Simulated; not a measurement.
# C5H2N: the cost of one run

Program: an electronic-structure code. Level of theory: the levels named in each step. These are calculated values, not measurements.

### 1 The system as given

Bond lengths: C1–C2 1.214 Å, C2–C3 1.334 Å, C3–C4 1.231 Å, C4–C5 1.318 Å, C5–N6 1.159 Å, C1–H7 1.056 Å, N6–H8 0.998 Å. Angles: C1–C2–C3 180.0°, C2–C1–H7 180.0°, C2–C3–C4 180.0°, C3–C4–C5 180.0°, C4–C5–N6 180.0°, C5–N6–H8 180.0°.

Structure file:

```xyz
8

C     0.0000    0.0000   -3.1365
C     0.0000    0.0000   -1.9224
C     0.0000    0.0000   -0.5882
C     0.0000    0.0000    0.6424
C     0.0000    0.0000    1.9606
N     0.0000    0.0000    3.1192
H     0.0000    0.0000   -4.1922
H     0.0000    0.0000    4.1172
```

### 2 A rough first relaxation, PBE-D4/def2-SVP

This run stands in another session on the same molecule. It ended at:

```xyz
8

C     0.0000    0.0000   -3.1781
C     0.0000    0.0000   -1.9423
C     0.0000    0.0000   -0.5979
C     0.0000    0.0000    0.6513
C     0.0000    0.0000    1.9883
N     0.0000    0.0000    3.1629
H     0.0000    0.0000   -4.2669
H     0.0000    0.0000    4.1827
```

### 3 Relaxation, HF/STO-3G

input.yaml

```yaml
crystal:
  periodic: [false, false, false]
  atoms:
    - { symbol: C, position_ang: [0.0, 0.0, -3.17809331] }
    - { symbol: C, position_ang: [0.0, 0.0, -1.94234348] }
    - { symbol: C, position_ang: [0.0, 0.0, -0.59793353] }
    - { symbol: C, position_ang: [0.0, 0.0, 0.65125607] }
    - { symbol: C, position_ang: [0.0, 0.0, 1.98834291] }
    - { symbol: "N", position_ang: [0.0, 0.0, 3.16292379] }
    - { symbol: H, position_ang: [0.0, 0.0, -4.26685798] }
    - { symbol: H, position_ang: [0.0, 0.0, 4.18271553] }
total_charge: 1
basis:
  gaussian: { orbitals: STO-3G }
hamiltonian:
  xc: hf
relax:
  f_tol: 0.002
  max_steps: 150
```

Run with:

```
$ dft run input.yaml --threads 4 --pin off --max-ram 10240MiB --backend cpu --events-out ev --progress --plain --runs-dir out
```

Q: Estimate wall time and peak memory on 4 threads of Intel Xeon at 2.50GHz (Skylake/Cascade Lake), shared host.

About 18 s, with a peak of 0.097 GiB.
